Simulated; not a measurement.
Molecule: CH7P2Si, charge 0, multiplicity 2. SMILES: C[Si](P)P
Coordinates optimised at B3LYP-D3(BJ)/def2-TZVP:
```xyz
11

C     -1.6053     1.3975    -0.2649
Si    -0.1617     0.2199    -0.5562
P     -0.5679    -1.9389     0.0290
P      1.6875     1.0522     0.4610
H     -1.3545     2.4083    -0.5915
H     -2.4917     1.0654    -0.8069
H     -1.8528     1.4322     0.8002
H     -1.1674    -1.6018     1.2759
H     -1.8152    -2.0040    -0.6482
H      2.4699    -0.1065     0.2257
H      1.3126     0.6439     1.7724
```
Charge 0, spin multiplicity 2.

Wanted: enthalpy of formation at 298 K, in kcal/mol. Conventions: dispersion terms only where a functional's name holds one; six Cartesian d functions in 6-31G* and its kin unless marked 5d; open shells spin-unrestricted; frozen cores in correlated levels; non-relativistic; no spin-orbit coupling. CBS marks a two-point X^-3 extrapolation of the correlation energy; Hartree-Fock from the larger set. Ab initio and DFT rows: single points at B3LYP-D3(BJ) geometries, with unscaled harmonic terms from B3LYP/6-31G* at its own minima, enthalpies of formation by atomisation with measured atoms.

```json
[
 {"species": "C[Si](P)P", "coefficient": "+1", "E at B3LYP/6-31G*, Eh": "-1014.48596", "E at PBE0/def2-TZVPD, Eh": "-1014.10420", "H(298 K) - E, kcal/mol": "51.50"},
 {"species": "C atom", "coefficient": "-1", "E at B3LYP/6-31G*, Eh": "-37.84628", "E at PBE0/def2-TZVPD, Eh": "-37.80543", "H(298 K) - E, kcal/mol": "-"},
 {"species": "H atom", "coefficient": "-7", "E at B3LYP/6-31G*, Eh": "-0.50027", "E at PBE0/def2-TZVPD, Eh": "-0.50104", "H(298 K) - E, kcal/mol": "-"},
 {"species": "P atom", "coefficient": "-2", "E at B3LYP/6-31G*, Eh": "-341.25809", "E at PBE0/def2-TZVPD, Eh": "-341.13519", "H(298 K) - E, kcal/mol": "-"},
 {"species": "Si atom", "coefficient": "-1", "E at B3LYP/6-31G*, Eh": "-289.37173", "E at PBE0/def2-TZVPD, Eh": "-289.24952", "H(298 K) - E, kcal/mol": "-"}
]
```

The atoms take no thermal term, since their enthalpies of formation at 0 K are used: the result is the sum of coefficient times E, plus the molecule's thermal term, plus number times (enthalpy of formation minus H(298) - H(0)) over the atoms. Measured values of the atoms (G2/97 table in ASE), kcal/mol:

```
atom  number  enthalpy of formation of the gas at 0 K  H(298) - H(0) of the element's standard state
----  ------  ---------------------------------------  ---------------------------------------------
C          1                                   169.98                                           0.25
H          7                                    51.63                                           1.01
P          2                                    75.42                                           1.28
Si         1                                   106.60                                           0.76
```

Coupled cluster is a level with limits of its own, used here on species with T1 under 0.025 (0.045 for open shells) and stable references: CCSD(T)/CBS(cc-pV(T+d)Z,cc-pV(Q+d)Z). Value to compare with, CCSD(T)/CBS(cc-pV(T+d)Z,cc-pV(Q+d)Z): 28.3 kcal/mol. 1 Eh = 627.5095 kcal/mol.

Problem. Compute it at each level from the table, and compare with CCSD(T)/CBS(cc-pV(T+d)Z,cc-pV(Q+d)Z).

Solution. 
- B3LYP/6-31G*: the sum of coefficient times E is -1.24988 Eh, or -784.31 kcal/mol; the thermal terms add 51.50; the atoms' measured terms add 778.19. Result: 45.4 kcal/mol. Its difference against CCSD(T)/CBS(cc-pV(T+d)Z,cc-pV(Q+d)Z) is 17.1 kcal/mol.
- PBE0/def2-TZVPD: the sum of coefficient times E is -1.27159 Eh, or -797.93 kcal/mol; the thermal terms add 51.50; the atoms' measured terms add 778.19. Result: 31.8 kcal/mol. Its difference against CCSD(T)/CBS(cc-pV(T+d)Z,cc-pV(Q+d)Z) is 3.5 kcal/mol.
